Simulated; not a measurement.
Input (RI-MP2/aug-cc-pV(T+d)Z):
A basis named .json is the Basis Set Exchange file of that set.

Input:
```yaml
crystal:
  periodic: [false, false, false]
  atoms:
    - {symbol: S, position_ang: [-0.01709357, 0.00412436, 0.36533252]}
    - {symbol: O, position_ang: [0.02559840, 1.23445278, -0.37891730]}
    - {symbol: O, position_ang: [0.00858873, -1.24270151, -0.35174774]}
basis:
  gaussian:
    orbitals: aug-cc-pV_T+d_Z.json
    fitting: {mean_field: def2-universal-jkfit, correlation: aug-cc-pVTZ-RIFIT.json}
magnetization: {spin_polarized: true, initial_magnetization: 2}
correlation: {method: mp2, electrons: outside_noble_gas}
```

End of the output:

```
282 factors; integrals over basis functions are off by at most 1.3e0 eV
359 factors; integrals over basis functions are off by at most 7.2e-1 eV
mean field: 0.28 GiB planned
mean field evaluation 1: about -14886.7879 eV, gradient 3.0e1 eV
mean field evaluation 2: about -14888.5823 eV, gradient 2.3e1 eV
mean field evaluation 4: about -14890.3655 eV, gradient 1.1e0 eV
mean field evaluation 8: about -14890.3883 eV, gradient 2.2e-6 eV
mean field evaluation 16: about -14890.5063 eV, gradient 1.7e-6 eV
mean field evaluation 32: about -14890.3545 eV, gradient 2.0e-6 eV
mean field evaluation 64: about -14889.6422 eV, gradient 1.1e0 eV
mean field -14890.50625192 eV, -547.2160116106 hartree, gradient 1.7e-6 eV, S^2 2.065560; 14 other end points of the search recorded, 0 dependent functions left out
7 core orbitals not correlated
reference -14890.50625192 eV, -547.2160116106 hartree; 10, 8 occupied and 130, 132 virtual orbitals, 359 factors
second order -16.38188491 eV of doubles, -0.00000000 eV of singles
Total energy: -14906.88813683 eV, -547.8180347768 hartree
```

This state (charge 0, triplet) is run at the relaxed geometry of the species with charge 0 and multiplicity 1, and is a spin state other than that species' own.
